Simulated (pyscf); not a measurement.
O=SiH–AsH₂ + hydrogen (H₂) -> :HSi–AsH₂ [singlet] + water (H₂O), a concerted two-bond exchange (singlet surface; O–Si, H–H broken, H–O, H–O formed). Optimised with ωB97X-D3(BJ)/def2-SVP in PySCF. Energies in kcal/mol from the separated reactants.

Small-basis levels: PySCF, no dispersion term, spherical d functions. AM1 to PM7: differences of heats of formation from MOPAC, which are fitted to 298 K values and so differ in kind from electronic energies by zero-point and thermal terms. Cost: rough CPU time at the saddle relative to B3LYP/6-31G*+LANL2DZ, from one job on a shared machine.

| level | barrier | reaction energy | cost |
|---|---|---|---|
| HF/6-31G*+LANL2DZ | 103.1 | +13.0 | 0.09 |
| SVWN5/6-31G*+LANL2DZ | 48.6 | +27.3 | 1 |
| B3LYP/LANL2DZ | 56.5 | +9.5 | 0.8 |
| M06-2X/6-31G*+LANL2DZ | 74.9 | +22.1 | 2 |
| PBE/def2-SVP | 52.3 | +22.3 | 2 |
| B3LYP/def2-SVP | 62.5 | +20.2 | 1 |
| PM3 | … | +44.3 | – |
| PM6 | 111.5 | +72.7 | – |
| PM7 | … | +85.1 | – |
| ωB97M-D3(BJ)/def2-TZVP | … | +22.9 | – |

Q: Complete the blanks.

A: 
- PM3, barrier: 78.7
- PM7, barrier: 107.1
- ωB97M-D3(BJ)/def2-TZVP, barrier: 78.0

Against the last row the barrier runs from -29.4 (SVWN5/6-31G*+LANL2DZ) to +33.5 kcal/mol (PM6). ωB97M-D3(BJ)/def2-TZVP has limits of its own. On the product side the descent ends in an adduct with a O–Si contact, 17.1 kcal/mol under the separated species and 73.8 kcal/mol under the saddle at ωB97X-D3(BJ)/def2-TZVP. What is counted as broken (O–Si) persists as a longer contact in the product adduct; parting that adduct is a step of its own. At ωB97X-D3(BJ)/def2-TZVP the barrier from the zero used here is 82.6 kcal/mol. The same reactants have a lower exit, to [O=SiH]• + AsH₂• + H₂ (no saddle counted: cutting one bond costs +62.5 kcal/mol at ωB97M-D3(BJ)/def2-TZVP, against +78.0 kcal/mol here). O=SiH–AsH₂ lies 12.2 kcal/mol over its isomer HO–SiH=AsH (electronic energy, ωB97M-D3(BJ)/def2-TZVP). :HSi–AsH₂ [singlet] lies 16.8 kcal/mol over its isomer H₂Si=AsH (electronic energy, ωB97M-D3(BJ)/def2-TZVP). This is the saddle that the search found; another between the same sides may lie lower. One closed-shell reference is unstable to symmetry breaking; treat the single-reference values with care. In the def2 sets elements up to Kr have no core potential.
